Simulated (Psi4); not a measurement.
**HSClO2 (SMILES O=[SH](=O)Cl): BLYP/6-311+G(d,p)**

What is the vertical singlet–triplet gap of HSClO2 at BLYP/6-311+G**? 

The results are computed with Psi4 1.11.

1 further run of the same task is left out (set aside as unsound or not needed).

## 1. Starting point

HSClO2 has 5 atoms, charge 0, and is taken as a singlet. SMILES: `O=[SH](=O)Cl`. The shape is that of a GFN2-xTB optimisation.

Bond lengths: O1–S2 1.420 Å, S2–O3 1.420 Å, S2–Cl4 2.041 Å, S2–H5 1.399 Å. Angles: O1–S2–O3 121.1°, O1–S2–Cl4 109.2°, O3–S2–Cl4 109.1°, O1–S2–H5 107.8°, O3–S2–H5 107.8°, Cl4–S2–H5 99.9°.

## 2. A single-point energy at BLYP/6-311+G(d,p)

File clho2s_ase.py:

```python
import numpy as np
from ase.calculators.psi4 import Psi4
from ase import Atoms

a = Atoms(['O', 'S', 'O', 'Cl', 'H'], positions=[
    [0.148470, -1.060370, 1.066830],
    [0.154100, -0.104110, 0.017010],
    [0.880580, -0.334830, -1.181260],
    [-1.770220, 0.385150, -0.453590],
    [0.587070, 1.114160, 0.551020],
])
calc = Psi4(atoms=a, method='blyp', basis='6-311+G**', memory='1600MB', num_threads=1, charge=0, multiplicity=1, label='psi4-calc')
calc.psi4.set_options({'puream': True, 'e_convergence': 1e-09, 'd_convergence': 1e-08, 'scf_type': 'pk', 'dft_radial_points': 99, 'dft_spherical_points': 590})
a.calc = calc

print(f'energy: {a.get_potential_energy():.6f} eV')
```

The run is started by

```
$ python clho2s_ase.py
```

psi4-calc.dat:

```text
[...]
  Running in c1 symmetry.
[...]
  Nuclear repulsion =  243.413549884226597
[...]
  Multiplicity = 1
[...]
  Nalpha       = 25
  Nbeta        = 25
[...]
    Number of basis functions: 110
[...]
   @RKS iter   1: -1008.97991805082711    8.09013e-01   1.03328e-02 DIIS/ADIIS
[...]
   @RKS iter  13: -1009.41006842758884   -7.73070e-12   8.14699e-09 DIIS
[...]
    Orbital Energies [Eh]
    ---------------------
    Doubly Occupied:
       1A   -100.797332     2A    -88.343738     3A    -18.814915
       4A    -18.814800     5A     -9.226131     6A     -7.901148
       7A     -7.061164     8A     -7.049748     9A     -7.049144
      10A     -5.929666    11A     -5.927854    12A     -5.926580
      13A     -1.089718    14A     -0.984451    15A     -0.816293
      16A     -0.638172    17A     -0.523088    18A     -0.479102
      19A     -0.447863    20A     -0.352376    21A     -0.351453
      22A     -0.327447    23A     -0.325134    24A     -0.321156
      25A     -0.295095
[...]
  @RKS Final Energy: -1009.41006842758884
   => Energetics <=
    Nuclear Repulsion Energy =            243.4135498842265974
    One-Electron Energy =               -1875.0093705416850298
    Two-Electron Energy =                 693.7629218035065151
    DFT Exchange-Correlation Energy =     -71.5771695736369082
    Empirical Dispersion Energy =           0.0000000000000000
    VV10 Nonlocal Energy =                  0.0000000000000000
    Total Energy =                      -1009.4100684275888398
[...]
 Multipole Moments:
 ------------------------------------------------------------------------------------
     Multipole            Electronic (a.u.)      Nuclear  (a.u.)        Total (a.u.)
 ------------------------------------------------------------------------------------
 L = 1.  Multiply by 2.5417464519 to convert [e a0] to [Debye]
 Dipole X            :         -2.2852774            2.2030738           -0.0822036
 Dipole Y            :          0.2520626            0.6888796            0.9409422
 Dipole Z            :         -0.6636220            0.9413303            0.2777082
 Magnitude           :                                                    0.9845057
[...]
```

The script printed:

```text
energy: -27467.447029 eV
```

Run time: 8.4 s. Hardware: 1 thread of AMD EPYC 9R45 (Zen 5), shared host; peak memory 0.54 GiB.

## 3. The triplet

File calc.inp:

```
memory 1.6 GB

molecule m {
  0 3
  O      0.148470    -1.060370     1.066830
  S      0.154100    -0.104110     0.017010
  O      0.880580    -0.334830    -1.181260
  Cl    -1.770220     0.385150    -0.453590
  H      0.587070     1.114160     0.551020
  units angstrom
  symmetry c1
}

set reference uks
set puream true
set e_convergence 1e-09
set d_convergence 1e-08
set scf_type pk
set dft_radial_points 99
set dft_spherical_points 590
set maxiter 200

result = energy("blyp/6-311+G**")
```

The run is started by

```
$ psi4 -i calc.inp -o calc.out -n 1
```

calc.out:

```text
[...]
  Running in c1 symmetry.
[...]
  Nuclear repulsion =  243.413549884226597
[...]
  Multiplicity = 3
[...]
  Nalpha       = 26
  Nbeta        = 24
[...]
    Number of basis functions: 110
[...]
   @UKS iter   1: -1008.72514637063045    1.06378e+00   1.06915e-02 ADIIS/DIIS
[...]
   @UKS iter  15: -1009.23458566124339   -7.95808e-13   5.71432e-09 DIIS
[...]
   @S^2 Observed:                2.003516513E+00
[...]
    Orbital Energies [Eh]
    ---------------------
    Alpha Occupied:
       1A   -100.812657     2A    -88.282768     3A    -18.840443
       4A    -18.840306     5A     -9.240854     6A     -7.851981
       7A     -7.074648     8A     -7.070192     9A     -7.062598
      10A     -5.879790    11A     -5.877647    12A     -5.876537
      13A     -1.103738    14A     -1.006757    15A     -0.830516
      16A     -0.635047    17A     -0.522377    18A     -0.497523
      19A     -0.464955    20A     -0.386989    21A     -0.376947
      22A     -0.347475    23A     -0.338334    24A     -0.337598
      25A     -0.329445    26A     -0.122883
    Alpha Virtual:
[...]
  @UKS Final Energy: -1009.23458566124339
   => Energetics <=
    Nuclear Repulsion Energy =            243.4135498842265974
    One-Electron Energy =               -1874.9612315294509699
    Two-Electron Energy =                 693.9163202406800792
    DFT Exchange-Correlation Energy =     -71.6032242566990789
    Empirical Dispersion Energy =           0.0000000000000000
    VV10 Nonlocal Energy =                  0.0000000000000000
    Total Energy =                      -1009.2345856612433863
[...]
 Multipole Moments:
 ------------------------------------------------------------------------------------
     Multipole            Electronic (a.u.)      Nuclear  (a.u.)        Total (a.u.)
 ------------------------------------------------------------------------------------
 L = 1.  Multiply by 2.5417464519 to convert [e a0] to [Debye]
 Dipole X            :         -2.2593852            2.2030738           -0.0563114
 Dipole Y            :         -0.1203192            0.6888796            0.5685604
 Dipole Z            :         -0.7761292            0.9413303            0.1652011
 Magnitude           :                                                    0.5947464
[...]
```

Run time: 14 s. Hardware: 1 thread of AMD EPYC 9R45 (Zen 5), shared host; peak memory 0.53 GiB.

## 4. Results

Level: BLYP/6-311+G**.

| quantity | value |
| --- | --- |
| singlet: total energy | -1009.41007 Eh |
| singlet: dipole moment | 2.50 D |
| singlet: HOMO energy | -8.03 eV |
| singlet: LUMO energy | -3.24 eV |
| singlet: HOMO–LUMO gap | 4.79 eV |
| triplet: total energy | -1009.23459 Eh |
| triplet: dipole moment | 1.51 D |
| triplet: HOMO energy (highest over α and β) | -3.34 eV |
| triplet: ⟨S²⟩ | 2.004 |
| vertical energy of the triplet above the singlet | 4.775 eV |

**Reading.** At this shape the triplet lies 4.78 eV (461 kJ/mol) above the singlet.
